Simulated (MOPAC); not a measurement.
**PM6 run of C5H12O (tert-butyl methyl ether)**

What is the vertical ionisation energy of C5H12O (tert-butyl methyl ether) at PM6? 

Program for the calculation: MOPAC 23.2.5.

5 further runs of the same task are left out: 5 set aside as unsound or not needed.

## 1. The system as given

C5H12O has 18 atoms, charge 0, and is taken as a singlet. As SMILES, `COC(C)(C)C`. The shape was relaxed beforehand at PM6. This is one conformer, not always the lowest.

Some bond lengths: C1–O2 1.434 Å, O2–C3 1.455 Å, C3–C4 1.532 Å, C3–C5 1.533 Å, C3–C6 1.532 Å, C1–H7 1.097 Å, C1–H8 1.093 Å, C1–H9 1.093 Å, C4–H10 1.097 Å, C4–H11 1.094 Å, C4–H12 1.094 Å, C5–H13 1.097 Å, C5–H14 1.092 Å, C5–H15 1.097 Å, C6–H16 1.094 Å, C6–H17 1.097 Å. Some angles: C1–O2–C3 117.5°, O2–C3–C4 110.3°, O2–C3–C5 100.5°, O2–C3–C6 110.3°, C4–C3–C5 111.7°, C4–C3–C6 111.7°, C5–C3–C6 111.7°, O2–C1–H7 102.5°, O2–C1–H8 110.9°, O2–C1–H9 110.9°.

## 2. Vibrational wavenumbers at PM6

Input file input.mop:

```
PM6 FORCE THERMO AUX(PRECISION=9) THREADS=1
C5H12O

C 1.118401 1 -0.964908 1 1.546387 1
O 0.923436 1 0.261838 1 0.829192 1
C -0.093658 1 0.278487 1 -0.210985 1
C 0.258800 1 -0.723635 1 -1.314661 1
C 0.028739 1 1.727009 1 -0.698882 1
C -1.473911 1 -0.002846 1 0.390923 1
H 1.919698 1 -0.703483 1 2.249044 1
H 1.443979 1 -1.762078 1 0.873085 1
H 0.211641 1 -1.248065 1 2.087149 1
H 1.312367 1 -0.623363 1 -1.602876 1
H 0.103115 1 -1.759047 1 -0.998555 1
H -0.348188 1 -0.559821 1 -2.210276 1
H 1.045675 1 1.932135 1 -1.055927 1
H -0.671714 1 1.942293 1 -1.508853 1
H -0.161714 1 2.430889 1 0.120790 1
H -2.273726 1 0.243573 1 -0.314054 1
H -1.629035 1 0.598826 1 1.294839 1
H -1.596837 1 -1.052789 1 0.671523 1
```

Command:

```sh
$ mopac input.mop
```

input.out:

```text
MOPAC v23.2.5
PM6 CALCULATION RESULTS
[...]
           Empirical Formula: C5 H12 O  =    18 atoms
      MOLECULAR POINT GROUP   :   Cs
[...]
 DIPOLE           X         Y         Z       TOTAL
 POINT-CHG.    -0.730     1.490    -0.000     1.659
 HYBRID         0.042     0.079    -0.000     0.090
 SUM           -0.688     1.569    -0.000     1.714
          GRADIENT NORM =   0.01050
[...]
          ZERO POINT ENERGY      92.399 KCAL/MOL
[...]
 FREQUENCY            53.35         C  1 -- H  8         +18.0% (819.7%)     25.4%
[...]
 FREQUENCY            70.65         C  5 -- H 14         +19.5% (625.5%)      0.0%
[...]
 FREQUENCY          2758.69         C  1 -- H  7         +45.6% ( 65.0%)     97.6%
[...]
 FREQUENCY          2792.74         C  6 -- H 16         +17.2% ( 40.0%)     96.1%
[...]
 FREQUENCY          2792.92         C  5 -- H 13         +22.0% ( 45.2%)     95.9%
[...]
 FREQUENCY          2797.73         C  5 -- H 14         +11.7% ( 33.0%)     95.3%
[...]
   TEMP. (K)   PARTITION FUNCTION   H.O.F.    ENTHALPY  HEAT CAPACITY ENTROPY
                                   KCAL/MOL   CAL/MOLE    CAL/K/MOL  CAL/K/MOL
 298.00  VIB.     0.3943D+03                  3860.2266    25.0600    24.8314
         ROT.     0.1540D+06                   888.2803     2.9808    26.7172
         INT.     0.6071D+08                  4748.5069    28.0408    51.5486
         TRA.     0.8001D+27                  1480.4672     4.9680    39.3398
         TOT.                      -69.779    6228.9741    33.0088    90.8884
 200.00  VIB.     0.4457D+02                  1807.9496    17.1149    16.5853
         ROT.     0.8466D+05                   596.1613     2.9808    25.5285
[...]
           FORCE CONSTANT IN CARTESIAN COORDINATES (Millidynes/A)
    ATOM   CHEMICAL       X               Y               Z
   NUMBER   SYMBOL  FORCE CONSTANT  FORCE CONSTANT  FORCE CONSTANT
      1       C        6.641816        6.591398        6.106731
      2       O        7.268376        5.096577        1.019429
      3       C        7.786921        7.365343        7.897223
      4       C        6.540035        6.722618        6.764291
      5       C        7.082914        6.541691        6.392947
      6       C        6.539756        6.721538        6.765649
      7       H        0.966571        3.898348        0.527789
      8       H        1.239668        1.219231        2.910769
      9       H        1.237017        1.213470        2.919181
     10       H        0.570844        1.769870        3.035164
[...]
 * JOB ENDED NORMALLY *
[...]
```

Run time: 0.16 s. Hardware: 1 thread of Intel Xeon 6975P-C (Granite Rapids), shared host.

## 3. The doublet cation: a single-point energy at PM6

Input file input.mop:

```
pm6 uhf doublet charge=1 1scf disp aux(precision=6) threads=1
C5H12O charge 1

C      1.118401 1    -0.964908 1     1.546387 1
O      0.923436 1     0.261838 1     0.829192 1
C     -0.093658 1     0.278487 1    -0.210985 1
C      0.258800 1    -0.723635 1    -1.314661 1
C      0.028739 1     1.727009 1    -0.698882 1
C     -1.473911 1    -0.002846 1     0.390923 1
H      1.919698 1    -0.703483 1     2.249044 1
H      1.443979 1    -1.762078 1     0.873085 1
H      0.211641 1    -1.248065 1     2.087149 1
H      1.312367 1    -0.623363 1    -1.602876 1
H      0.103115 1    -1.759047 1    -0.998555 1
H     -0.348188 1    -0.559821 1    -2.210276 1
H      1.045675 1     1.932135 1    -1.055927 1
H     -0.671714 1     1.942293 1    -1.508853 1
H     -0.161714 1     2.430889 1     0.120790 1
H     -2.273726 1     0.243573 1    -0.314054 1
H     -1.629035 1     0.598826 1     1.294839 1
H     -1.596837 1    -1.052789 1     0.671523 1
```

Command:

```sh
$ mopac input.mop
```

input.out (excerpt; [...] marks lines left out):

```text
MOPAC v23.2.5
PM6 CALCULATION RESULTS
[...]
           Empirical Formula: C5 H12 O  =    18 atoms
      MOLECULAR POINT GROUP   :   Cs
[...]
     SCF FIELD WAS ACHIEVED
[...]
                              SUM =        138.86940 KCAL/MOL = FINAL HEAT OF FORMATION
          TOTAL ENERGY            =      -1058.82413 EV
          ELECTRONIC ENERGY       =      -4810.05796 EV
          CORE-CORE REPULSION     =       3751.23383 EV
          COSMO AREA              =        140.63 SQUARE ANGSTROMS
          COSMO VOLUME            =        136.97 CUBIC ANGSTROMS
          IONIZATION POTENTIAL    =         17.015689 EV
          ALPHA SOMO LUMO (EV)    =        -17.056 -5.152
          BETA  SOMO LUMO (EV)    =        -17.016 -8.403
          NO. OF ALPHA ELECTRONS  =         19
          NO. OF BETA  ELECTRONS  =         18
          MOLECULAR WEIGHT        =         88.1492         POINT GROUP:  Cs
[...]
                             CARTESIAN COORDINATES
   1    C        1.118401000    -0.964908000     1.546387000
[...]
              NET ATOMIC CHARGES AND DIPOLE CONTRIBUTIONS
  ATOM NO.   TYPE          CHARGE      No. of ELECS.   s-Pop       p-Pop
    1          C          -0.340901        4.3409     1.12965     3.21126
    2          O           0.185042        5.8150     1.89159     3.92337
    3          C           0.273513        3.7265     1.12032     2.60617
    4          C          -0.532029        4.5320     1.10007     3.43196
    5          C          -0.544049        4.5440     1.09846     3.44558
    6          C          -0.532195        4.5322     1.10006     3.43214
    7          H           0.222377        0.7776     0.77762
    8          H           0.233021        0.7670     0.76698
    9          H           0.232995        0.7670     0.76701
   10          H           0.191923        0.8081     0.80808
   11          H           0.185812        0.8142     0.81419
   12          H           0.221133        0.7789     0.77887
[...]
 DIPOLE           X         Y         Z       TOTAL
 POINT-CHG.     0.858    -1.783     1.624     2.560
 HYBRID         0.120     0.070     0.093     0.167
 SUM            0.978    -1.713     1.717     2.615
[...]
                    (S**2)  =    0.772611
[...]
 * JOB ENDED NORMALLY *
[...]
```

Run time: 0.04 s. Hardware: 1 thread of Intel Xeon 6975P-C (Granite Rapids), shared host.

## 4. Outcome

At PM6:

```
                                          quantity           value
                     run 2, PM6: heat of formation  -69.8 kcal/mol
            run 2, PM6: lowest harmonic wavenumber         53 cm⁻¹
           run 2, PM6: highest harmonic wavenumber       2798 cm⁻¹
                     run 2, PM6: zero-point energy    386.6 kJ/mol
                      doublet cation: total energy    -38.91107 Eh
        doublet cation: HOMO energy (over α and β)       -17.02 eV
        doublet cation: LUMO energy (over α and β)        -8.40 eV
                 doublet cation: heat of formation  138.9 kcal/mol
                              doublet cation: ⟨S²⟩           0.773
vertical ionisation energy (to the doublet cation)        9.048 eV
```

The vertical ionisation energy comes to 9.05 eV (209 kcal/mol). All 48 modes (run 2, PM6) are real, so the shape is a minimum at this level.
